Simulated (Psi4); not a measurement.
# BF (SMILES [B]F): TPSS/cc-pVTZ-F12 (sweep point 2)

What is the vertical ionisation energy of BF at TPSS/cc-pVTZ-F12 (sweep point 2)? The job is set up through a Python script.

Program for the calculation: Psi4 1.11.

### Step 1. The system as given

BF has 2 atoms, charge 0, and is taken as a singlet. SMILES: `[B]F`. Geometry: relaxed at PBE0-D4/def2-TZVP.

Bond lengths: B1–F2 1.263 Å.

### Step 2. A single-point energy at TPSS/cc-pVTZ-F12 (sweep point 2)

calc.py reads:

```python
import psi4

psi4.set_memory(1600000000)
psi4.set_num_threads(1)
psi4.set_output_file('output.dat', False)

molecule = psi4.geometry("""
B      0.000000     0.000000    -0.009350
F      0.000000     0.000000     1.253740
symmetry c1
""")

psi4.set_options({
    'basis': 'cc-pVTZ-F12',
    'puream': True,
    'scf_type': 'pk',
    'dft_radial_points': 99,
    'dft_spherical_points': 590,
})

E, wfn = psi4.energy('tpss', return_wfn=True)
print('E =', round(E, 9))
```

Run with:

```
$ python calc.py
```

output.dat:

```text
[...]
  Running in c1 symmetry.
[...]
  Nuclear repulsion =   18.852951476260600
[...]
  Multiplicity = 1
[...]
  Nalpha       = 7
  Nbeta        = 7
[...]
    Number of basis functions: 106
[...]
   @RKS iter   1:  -124.68882324667757   -3.62494e-01   3.41235e-03 DIIS/ADIIS
[...]
   @RKS iter   7:  -124.73106876648693   -1.34438e-08   3.02053e-07 DIIS
[...]
    Orbital Energies [Eh]
    ---------------------
    Doubly Occupied:
       1A    -24.494991     2A     -6.692469     3A     -1.225143
       4A     -0.565038     5A     -0.477971     6A     -0.477971
       7A     -0.255425
[...]
  @RKS Final Energy:  -124.73106876648693
   => Energetics <=
    Nuclear Repulsion Energy =             18.8529514762605999
    One-Electron Energy =                -208.8941447663003714
    Two-Electron Energy =                  79.7679221019353406
    DFT Exchange-Correlation Energy =     -14.4577975783825163
    Empirical Dispersion Energy =           0.0000000000000000
    VV10 Nonlocal Energy =                  0.0000000000000000
    Total Energy =                       -124.7310687664869278
[...]
 Multipole Moments:
 ------------------------------------------------------------------------------------
     Multipole            Electronic (a.u.)      Nuclear  (a.u.)        Total (a.u.)
 ------------------------------------------------------------------------------------
 L = 1.  Multiply by 2.5417464519 to convert [e a0] to [Debye]
 Dipole X            :         -0.0000000            0.0000000           -0.0000000
 Dipole Y            :          0.0000000            0.0000000            0.0000000
 Dipole Z            :          0.0985456            0.3254674            0.4240130
 Magnitude           :                                                    0.4240130
[...]
```

The script printed:

```text
E = -124.731068766
```

Run time: 14 s. Hardware: 1 thread of Intel Xeon at 2.70GHz, shared host; peak memory 0.64 GiB.

### Step 3. The doublet cation

bf.py reads:

```python
import psi4

psi4.set_memory(1600000000)
psi4.set_num_threads(1)
psi4.core.set_output_file('psi4.out', False)

molecule = psi4.geometry("""
1 2
B      0.000000     0.000000    -0.009350
F      0.000000     0.000000     1.253740
symmetry c1
""")

psi4.set_options({
    'reference': 'uks',
    'puream': True,
    'scf_type': 'pk',
    'dft_radial_points': 99,
    'dft_spherical_points': 590,
    'maxiter': 100,
})

energy_value = psi4.energy("tpss/cc-pVTZ-F12")
print(f'tpss/cc-pVTZ-F12 energy: {energy_value:.10f} Eh')
```

Run with:

```
$ python bf.py
```

psi4.out:

```text
[...]
  Running in c1 symmetry.
[...]
  Nuclear repulsion =   18.852951476260600
[...]
  Multiplicity = 2
[...]
  Nalpha       = 7
  Nbeta        = 6
[...]
    Number of basis functions: 106
[...]
   @UKS iter   1:  -124.29160957947920    3.47197e-02   3.20416e-03 ADIIS/DIIS
[...]
   @UKS iter   7:  -124.33026435815613   -5.95612e-08   3.72768e-07 DIIS
[...]
   @S^2 Observed:                7.534854601E-01
[...]
    Orbital Energies [Eh]
    ---------------------
    Alpha Occupied:
       1A    -24.830504     2A     -7.153252     3A     -1.548656
       4A     -0.884115     5A     -0.791746     6A     -0.791746
       7A     -0.674644
    Alpha Virtual:
       8A     -0.435393     9A     -0.435393    10A     -0.208024
      11A     -0.150200    12A     -0.120317    13A     -0.120317
      14A     -0.082849    15A     -0.040074    16A     -0.040074
      17A     -0.028636    18A     -0.007943    19A     -0.007943
      20A      0.008579    21A      0.060790    22A      0.072019
      23A      0.072019    24A      0.126683    25A      0.219281
[...]
  @UKS Final Energy:  -124.33026435815613
   => Energetics <=
    Nuclear Repulsion Energy =             18.8529514762605999
    One-Electron Energy =                -204.0220860775658309
    Two-Electron Energy =                  75.0108660116733859
    DFT Exchange-Correlation Energy =     -14.1719957685242690
    Empirical Dispersion Energy =           0.0000000000000000
    VV10 Nonlocal Energy =                  0.0000000000000000
    Total Energy =                       -124.3302643581561284
[...]
 Multipole Moments:
 ------------------------------------------------------------------------------------
     Multipole            Electronic (a.u.)      Nuclear  (a.u.)        Total (a.u.)
 ------------------------------------------------------------------------------------
 L = 1.  Multiply by 2.5417464519 to convert [e a0] to [Debye]
 Dipole X            :         -0.0000000            0.0000000           -0.0000000
 Dipole Y            :          0.0000000            0.0000000            0.0000000
 Dipole Z            :         -1.7097809            0.3254674           -1.3843134
 Magnitude           :                                                    1.3843134
[...]
```

On the terminal:

```text
tpss/cc-pVTZ-F12 energy: -124.3302643582 Eh
```

Wall time 24 s (1 thread of Intel Xeon at 2.70GHz, shared host); peak memory 0.64 GiB.

### Step 4. What came out

Level: TPSS/cc-pVTZ-F12 (sweep point 2).

```
                                          quantity          value
                          singlet BF: total energy  -124.73107 Eh
                         singlet BF: dipole moment         1.08 D
                           singlet BF: HOMO energy       -6.95 eV
                           singlet BF: LUMO energy       -1.95 eV
                         singlet BF: HOMO–LUMO gap        5.00 eV
                      doublet cation: total energy  -124.33026 Eh
doublet cation: HOMO energy (highest over α and β)      -18.36 eV
 doublet cation: LUMO energy (lowest over α and β)      -15.58 eV
                              doublet cation: ⟨S²⟩          0.753
vertical ionisation energy (to the doublet cation)      10.906 eV
```

**Reading.** The vertical ionisation energy comes to 10.91 eV (252 kcal/mol). The negative HOMO energy of the first species, 6.95 eV, lies 3.96 eV below that difference.
